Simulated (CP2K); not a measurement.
# APF/pob-DZVP (ngrids 4, ri exchange RHO) run of CH5AlCl− (SMILES [CH3][AlH2-][Cl])

Aim: the energy difference between two shapes of CH5AlCl− at APF/pob-DZVP (ngrids 4, ri exchange RHO), from 2 runs. 

Program for the calculation: CP2K 2026.2.

1 further run of the same task is left out (set aside as unsound or not needed).

**1. The system as given**

The species is CH5AlCl− (8 atoms), meant as a singlet with charge -1. SMILES: `[CH3][AlH2-][Cl]`. Geometry: a GFN2-xTB relaxation, a rough one for these elements and not checked as a minimum.

Bond lengths: C1–Al2 2.043 Å, Al2–Cl3 2.101 Å, C1–H4 1.099 Å, C1–H5 1.100 Å, C1–H6 1.099 Å, Al2–H7 1.605 Å, Al2–H8 1.605 Å. Some angles: C1–Al2–Cl3 110.6°, C1–Al2–H7 111.1°, C1–Al2–H8 110.8°, Cl3–Al2–H7 106.4°, Cl3–Al2–H8 106.3°, Al2–C1–H4 114.8°, Al2–C1–H5 114.3°, Al2–C1–H6 111.0°, H7–Al2–H8 111.3°, H4–C1–H5 105.3°.

**2. The energy at APF/pob-DZVP (ngrids 4, ri exchange RHO)**

Input file molecule.inp:

```
&global
 project molecule
 run_type ENERGY
 print_level MEDIUM
&end global

&force_eval
 method Quickstep
 &dft
  basis_set_file_name BASIS_pob
  potential_file_name POTENTIAL
  auto_basis RI_HFX MEDIUM
  charge -1
  multiplicity 1
  &qs
   method GAPW
   eps_default 1.0E-10
  &end qs
  &mgrid
   cutoff 250
   rel_cutoff 60
   ngrids 4
  &end mgrid
  &poisson
   periodic NONE
   poisson_solver WAVELET
  &end poisson
  &scf
   scf_guess ATOMIC
   eps_scf 1.0E-06
   max_scf 40
   &ot ON
    minimizer DIIS
    preconditioner FULL_ALL
   &end ot
   &outer_scf
    eps_scf 1.0E-06
    max_scf 8
   &end outer_scf
  &end scf
  &xc
   &xc_functional
    &hyb_gga_xc_apf
    &end hyb_gga_xc_apf
   &end xc_functional
   &hf
    fraction 0.22945
    &screening
     eps_schwarz 1.0E-09
     screen_on_initial_p F
    &end screening
    &interaction_potential
     potential_type COULOMB
    &end interaction_potential
    &memory
     max_memory 1050
    &end memory
    &ri
     ri_flavor RHO
    &end ri
   &end hf
  &end xc
  &print
   &moments
    periodic F
    reference COM
    max_moment 1
   &end moments
   &mo_cubes
    nlumo 1
    nhomo -1
    write_cube F
   &end mo_cubes
   &hirshfeld OFF
   &end hirshfeld
  &end print
 &end dft
 &subsys
  &cell
   abc [angstrom] 13.8 13.8 13.8
   periodic NONE
  &end cell
  &coord
   UNIT bohr
   C     -0.9885346     1.7580500    -0.4722426
   Al     0.7702902    -1.6093853     0.2179421
   Cl     2.8992367    -1.4163686     3.5638156
   H      0.2914525     3.3805122    -0.6851391
   H     -2.3544098     2.3252891     0.9876654
   H     -2.0760531     1.6826688    -2.2389853
   H      2.7202419    -2.2977180    -1.9999916
   H     -1.2622237    -3.8230671     0.6269355
  &end coord
  &topology
   &center_coordinates
   &end center_coordinates
  &end topology
  &kind C
   basis_set pob-DZVP
   potential ALL
  &end kind
  &kind Al
   basis_set pob-DZVP
   potential ALL
  &end kind
  &kind Cl
   basis_set pob-DZVP
   potential ALL
  &end kind
  &kind H
   basis_set pob-DZVP
   potential ALL
  &end kind
 &end subsys
&end force_eval
```

Command:

```bash
$ OMP_NUM_THREADS=1 cp2k.psmp -i molecule.inp > molecule.out 2>&1
```

Output:

```text
CP2K| version string:                                       CP2K version 2026.2
[...]
 GLOBAL| Method name                                                        CP2K
[...]
 GLOBAL| Run type                                                         ENERGY
[...]
 DFT| Spin restricted Kohn-Sham (RKS) calculation                            RKS
 DFT| Multiplicity                                                             1
[...]
 DFT| Charge                                                                  -1
[...]
 FUNCTIONAL| HYB_GGA_XC_APF:
[...]
 QS| Method:                                                                GAPW
[...]
 QS| Density cutoff [a.u.]:                                                125.0
[...]
 QS| Relative density cutoff [a.u.]:                                        30.0
[...]
                             - Atoms:                                          8
[...]
                             - Spherical basis functions:                     75
[...]
 Number of electrons:                                                         42
[...]
     1 OT DIIS     0.15E+00    3.8     1.18910769      -649.4809359209 -6.49E+02
[...]
    10 OT DIIS     0.15E+00    2.8     0.00000040      -743.3307980844 -4.60E-10
  *** SCF run converged in    10 steps ***
[...]
  Overlap energy of the core charge distribution:               0.00000208341130
  Self energy of the core charge distribution:               -340.94980905407499
  Core Hamiltonian energy:                                   -402.70352544476515
  Hartree energy:                                              97.12931678033186
  Exchange-correlation energy:                                -11.77680227605875
  Hartree-Fock Exchange energy:                               -12.13239018118852
[...]
                     Mulliken Population Analysis
 #  Atom  Element  Kind  Atomic population                           Net charge
       1     C        1          6.101487                             -0.101487
       2     Al       2         13.268742                             -0.268742
       3     Cl       3         17.532488                             -0.532488
       4     H        4          1.043598                             -0.043598
       5     H        4          1.042928                             -0.042928
       6     H        4          1.038408                             -0.038408
       7     H        4          0.986083                              0.013917
       8     H        4          0.986267                              0.013733
 # Total charge                             42.000000                 -1.000000
[...]
  Dipole moment [Debye]
    X=  0.7562472E+00 Y=  0.1347285E+01 Z=  0.1921248E+01  Total=      2.4654171
[...]
 HOMO - LUMO gap [eV] :    9.631626
 ENERGY| Total FORCE_EVAL ( QS ) energy [hartree]           -743.330798084350022
[...]
```

Wall time 2.5 min (1 thread of Arm Neoverse V1, shared host); peak memory 1.1 GiB.

**3. The distorted shape**

Input file gas.inp:

```
&GLOBAL
  PROJECT_NAME gas
  RUN_TYPE ENERGY
  PRINT_LEVEL MEDIUM
&END GLOBAL

&FORCE_EVAL
  METHOD QS
  &DFT
    BASIS_SET_FILE_NAME BASIS_pob
    POTENTIAL_FILE_NAME POTENTIAL
    AUTO_BASIS RI_HFX MEDIUM
    CHARGE -1
    MULTIPLICITY 1
    &QS
      METHOD GAPW
      EPS_DEFAULT 1.0E-10
    &END QS
    &MGRID
      CUTOFF 250
      REL_CUTOFF 60
      NGRIDS 4
    &END MGRID
    &POISSON
      PERIODIC NONE
      POISSON_SOLVER WAVELET
    &END POISSON
    &SCF
      SCF_GUESS ATOMIC
      EPS_SCF 1.0E-06
      MAX_SCF 40
      &OT ON
        MINIMIZER DIIS
        PRECONDITIONER FULL_ALL
      &END OT
      &OUTER_SCF
        EPS_SCF 1.0E-06
        MAX_SCF 8
      &END OUTER_SCF
    &END SCF
    &XC
      &XC_FUNCTIONAL
        &HYB_GGA_XC_APF
        &END HYB_GGA_XC_APF
      &END XC_FUNCTIONAL
      &HF
        FRACTION 0.22945
        &SCREENING
          EPS_SCHWARZ 1.0E-09
          SCREEN_ON_INITIAL_P F
        &END SCREENING
        &INTERACTION_POTENTIAL
          POTENTIAL_TYPE COULOMB
        &END INTERACTION_POTENTIAL
        &MEMORY
          MAX_MEMORY 1050
        &END MEMORY
        &RI
          RI_FLAVOR RHO
        &END RI
      &END HF
    &END XC
    &PRINT
      &MOMENTS
        PERIODIC F
        REFERENCE COM
        MAX_MOMENT 1
      &END MOMENTS
      &MO_CUBES
        NLUMO 1
        NHOMO -1
        WRITE_CUBE F
      &END MO_CUBES
      &HIRSHFELD OFF
      &END HIRSHFELD
    &END PRINT
  &END DFT
  &SUBSYS
    &CELL
      ABC [angstrom] 13.7 13.7 13.7
      PERIODIC NONE
    &END CELL
    &COORD
      UNIT bohr
      C     -0.9885989     1.6877673    -0.3913585
      Al     0.8777249    -1.5146344     0.1191586
      Cl     2.7591419    -1.3186641     3.4153266
      H      0.1917864     3.4174147    -0.6387614
      H     -2.1752694     2.3303366     0.8203282
      H     -2.0722642     1.6420775    -2.3179154
      H      2.6536574    -2.3060649    -2.0177381
      H     -1.1716869    -3.6607397     0.6611812
    &END COORD
    &TOPOLOGY
      &CENTER_COORDINATES
      &END CENTER_COORDINATES
    &END TOPOLOGY
    &KIND C
      BASIS_SET pob-DZVP
      POTENTIAL ALL
    &END KIND
    &KIND Al
      BASIS_SET pob-DZVP
      POTENTIAL ALL
    &END KIND
    &KIND Cl
      BASIS_SET pob-DZVP
      POTENTIAL ALL
    &END KIND
    &KIND H
      BASIS_SET pob-DZVP
      POTENTIAL ALL
    &END KIND
  &END SUBSYS
&END FORCE_EVAL
```

Command:

```bash
$ OMP_NUM_THREADS=1 cp2k.psmp -i gas.inp -o gas.out
```

Output:

```text
CP2K| version string:                                       CP2K version 2026.2
[...]
 GLOBAL| Method name                                                        CP2K
[...]
 GLOBAL| Run type                                                         ENERGY
[...]
 DFT| Spin restricted Kohn-Sham (RKS) calculation                            RKS
 DFT| Multiplicity                                                             1
[...]
 DFT| Charge                                                                  -1
[...]
 FUNCTIONAL| HYB_GGA_XC_APF:
[...]
 QS| Method:                                                                GAPW
[...]
 QS| Density cutoff [a.u.]:                                                125.0
[...]
 QS| Relative density cutoff [a.u.]:                                        30.0
[...]
                             - Atoms:                                          8
[...]
                             - Spherical basis functions:                     75
[...]
 Number of electrons:                                                         42
[...]
     1 OT DIIS     0.15E+00    3.7     0.95726198      -663.5440077830 -6.64E+02
[...]
     8 OT DIIS     0.15E+00    2.9     0.00000044      -743.2945771795 -6.30E-10
  *** SCF run converged in     8 steps ***
[...]
  Overlap energy of the core charge distribution:               0.00002200455470
  Self energy of the core charge distribution:               -340.94980905407499
  Core Hamiltonian energy:                                   -402.49313880694694
  Hartree energy:                                              96.94840685234298
  Exchange-correlation energy:                                -11.82728800792328
  Hartree-Fock Exchange energy:                               -12.14962391389858
[...]
                     Mulliken Population Analysis
 #  Atom  Element  Kind  Atomic population                           Net charge
       1     C        1          6.111675                             -0.111675
       2     Al       2         13.306297                             -0.306297
       3     Cl       3         17.562098                             -0.562098
       4     H        4          1.051809                             -0.051809
       5     H        4          0.995682                              0.004318
       6     H        4          1.070974                             -0.070974
       7     H        4          0.938333                              0.061667
       8     H        4          0.963132                              0.036868
 # Total charge                             42.000000                 -1.000000
[...]
  Dipole moment [Debye]
    X=  0.1105022E+01 Y=  0.1551377E+01 Z=  0.1841124E+01  Total=      2.6490724
[...]
 HOMO - LUMO gap [eV] :    9.589190
 ENERGY| Total FORCE_EVAL ( QS ) energy [hartree]           -743.294577179515045
[...]
```

Wall time 2.4 min (1 thread of Arm Neoverse V1, shared host); peak memory 1.1 GiB.

**4. Results**

At APF/pob-DZVP (ngrids 4, ri exchange RHO):

| quantity | value |
| --- | --- |
| first shape: total energy | -743.33080 Eh |
| first shape: HOMO energy | -1.57 eV |
| first shape: LUMO energy | 8.06 eV |
| first shape: HOMO–LUMO gap (to an unbound level, set by the basis) | 9.63 eV |
| distorted shape: total energy | -743.29458 Eh |
| distorted shape: HOMO energy | -1.28 eV |
| distorted shape: LUMO energy | 8.31 eV |
| distorted shape: HOMO–LUMO gap (to an unbound level, set by the basis) | 9.59 eV |
| energy change with the atoms displaced | 0.986 eV |

With the atoms displaced the energy rises by 0.99 eV (95.1 kJ/mol). The first shape isn't relaxed at this level, so the change isn't measured from a minimum.
